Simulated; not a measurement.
in.yaml

```yaml
crystal:
  periodic: [false, false, false]
  atoms:
    - {symbol: Si, position_ang: [-0.014087, 0.060839, 2.146986]}
    - {symbol: P, position_ang: [-0.014920, -0.190363, 0.010170]}
    - {symbol: Si, position_ang: [0.033044, 0.104007, -2.158107]}
    - {symbol: H, position_ang: [-0.069734, 1.256496, -0.002641]}
basis:
  gaussian: {orbitals: 6-31G}
magnetization: {spin_polarized: false}
correlation: {method: ccsdt_q_b, electrons: outside_noble_gas}
accuracy: high
scf: {lower_state_search: off}
```

```sh
$ dft run in.yaml --threads 1 --pin off --events-out ev --progress --plain --max-ram 2393MiB
```

**Question.** Roughly how long does this take on 1 thread of Arm Neoverse V1, shared host, and how much host memory?

**Answer.** 26 s wall and 0.22 GiB.

```
these checks for a lower state are left out or cut short: stability, starts, cluster_reference, orbital_swaps, neighbouring_geometries, increment
873 factors; integrals over basis functions are off by at most 4.5e-9 eV
mean field evaluation 1: about -25002.7760 eV, gradient 7.7e0 eV
mean field evaluation 2: about -25002.7814 eV, gradient 7.7e0 eV
mean field evaluation 4: about -25003.1642 eV, gradient 2.1e0 eV
mean field evaluation 8: about -25003.1954 eV, gradient 9.0e-2 eV
mean field evaluation 16: about -25003.7100 eV, gradient 1.3e-1 eV
mean field -25003.71083481 eV, -918.8694250554 hartree, gradient 3.0e-8 eV, S^2 0.000000; 0 other end points of the search recorded, 0 dependent functions left out
15 core orbitals not correlated: weight in the atoms' cores, before any rotation towards them, 1.000 or more for the frozen orbitals, at most 0.000 for the correlated occupied ones
reference -25003.71083481 eV, -918.8694250554 hartree; 7, 7 occupied and 19, 19 virtual orbitals, 873 factors
second order -4.19215354 eV of doubles, -0.00000000 eV of singles
cycle   1  -4.64641744 eV  change   -4.5e-1 eV  update   1.2e-1
cycle   2  -5.03854104 eV  change   -3.9e-1 eV  update   6.2e-2
cycle   3  -5.27874857 eV  change   -2.4e-1 eV  update   3.4e-2
cycle   4  -5.26296943 eV  change    1.6e-2 eV  update   1.2e-2
cycle   5  -5.26632523 eV  change   -3.4e-3 eV  update   8.6e-3
...
cycle 114  -5.25883191 eV  change   -2.7e-9 eV  update   2.6e-9
cycle 115  -5.25883192 eV  change   -2.1e-9 eV  update   2.3e-9
cycle 116  -5.25883191 eV  change    1.0e-9 eV  update   1.8e-9
cycle 117  -5.25883191 eV  change   3.6e-10 eV  update   1.6e-9
cycle 118  -5.25883191 eV  change   7.4e-10 eV  update   1.5e-9
cycle 119  -5.25883191 eV  change  -4.5e-10 eV  update   1.3e-9
cycle 120  -5.25883191 eV  change  -4.2e-10 eV  update   1.3e-9
cycle 121  -5.25883191 eV  change   3.3e-11 eV  update   1.3e-9
cycle 122  -5.25883191 eV  change  -3.0e-10 eV  update   1.3e-9
cycle 123  -5.25883192 eV  change  -2.7e-10 eV  update   1.2e-9
perturbative correction -0.03889965 eV, -0.0014295358 hartree
Total energy: -25009.00856638 eV, -919.0641130995 hartree
Checks for a lower state left out: stability, starts, cluster_reference, orbital_swaps, neighbouring_geometries, increment
```
